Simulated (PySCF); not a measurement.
## Sound and unsound settings

Molecule: `C[C@@H]1C=C[C@H]1F`, C₅H₇F; geometry GFN2-xTB.

Molfile (atoms numbered from 1):
```
C5H7F
     RDKit          3D

 13 13  0  0  0  0  0  0  0  0999 V2000
   -1.5696    0.3203   -0.3582 C   0  0  0  0  0  0  0  0  0  0  0  0
   -0.2780    0.2531    0.4375 C   0  0  2  0  0  0  0  0  0  0  0  0
    0.9308    0.9585   -0.1318 C   0  0  0  0  0  0  0  0  0  0  0  0
    1.6800   -0.1377   -0.1997 C   0  0  0  0  0  0  0  0  0  0  0  0
    0.5763   -1.0387    0.2853 C   0  0  1  0  0  0  0  0  0  0  0  0
    0.8145   -1.7288    1.4493 F   0  0  0  0  0  0  0  0  0  0  0  0
   -1.9920    1.3209   -0.3030 H   0  0  0  0  0  0  0  0  0  0  0  0
   -2.2967   -0.3844    0.0388 H   0  0  0  0  0  0  0  0  0  0  0  0
   -1.3846    0.0802   -1.4032 H   0  0  0  0  0  0  0  0  0  0  0  0
   -0.4597    0.4885    1.4880 H   0  0  0  0  0  0  0  0  0  0  0  0
    1.0854    1.9879   -0.3959 H   0  0  0  0  0  0  0  0  0  0  0  0
    2.6916   -0.3536   -0.4856 H   0  0  0  0  0  0  0  0  0  0  0  0
    0.1975   -1.7657   -0.4391 H   0  0  0  0  0  0  0  0  0  0  0  0
  1  2  1  0
  2  3  1  0
  3  4  2  0
  4  5  1  0
  5  6  1  0
  5  2  1  0
  1  7  1  0
  1  8  1  0
  1  9  1  0
  2 10  1  1
  3 11  1  0
  4 12  1  0
  5 13  1  6
M  END
```

All runs: PySCF, non-relativistic, gas phase unless a solvent (IEF-PCM) is named; grid level 2, GIAOs and SCF threshold 1e-9 unless changed. The yardstick, PBE0/pcSseg-1, gives these isotropic shieldings σ (ppm, equivalent atoms averaged): C4 42.5, C5 90.9, F6 370.8, H11 25.07, H13 26.78, H10 28.71, H7/H8/H9 30.54.

**Question.** What do these inputs give? (1) PBE0/pcSseg-1; grid level 4; (2) CAM-B3LYP/pcSseg-0; max_cycle 96; charge -1; altered: charge -1; (3) B3LYP/STO-3G; (4) WP04/pcSseg-1; grid level 4; guess huckel

**Answer.** 
```tsv
run	outcome	functions	wall time	C4	C5	F6	H11	H13	H10	H7/H8/H9
1	converged	137	37 s	42.5	90.9	370.8	25.07	26.78	28.71	30.54
2	refused	–	0.02 s	–	–	–	–	–	–	–
3	converged	37	3.6 s	117.3	161.6	417.4	27.37	30.16	30.90	32.17
4	converged	137	42 s	32.2	76.3	367.1	25.66	27.14	29.01	30.84
```

Times are on 1 thread of an Arm Neoverse V1, shared host.

**Question.** Comment on the technical settings and failures.

**Answer.** 
- Run 2: The program stopped with: RuntimeError: Electron number 47 and spin 0 are not consistent
Note mol.spin = 2S = Nalpha - Nbeta, not 2S+1 Charge -1 and multiplicity 1 describe another species than the intended molecule, on its geometry.
- Run 3: The functional and orbital basis differ from the yardstick's, which in itself moves the values. With 37 functions the basis is far too small for magnetic properties.
- Run 4: The functional differs from the yardstick's, which in itself moves the values. The starting guess changes the path of the SCF (14 cycles), not the solution, provided the same state is reached.

Runs 2, 3 were set up unsoundly or failed; their numbers aren't to be quoted as properties of the molecule.
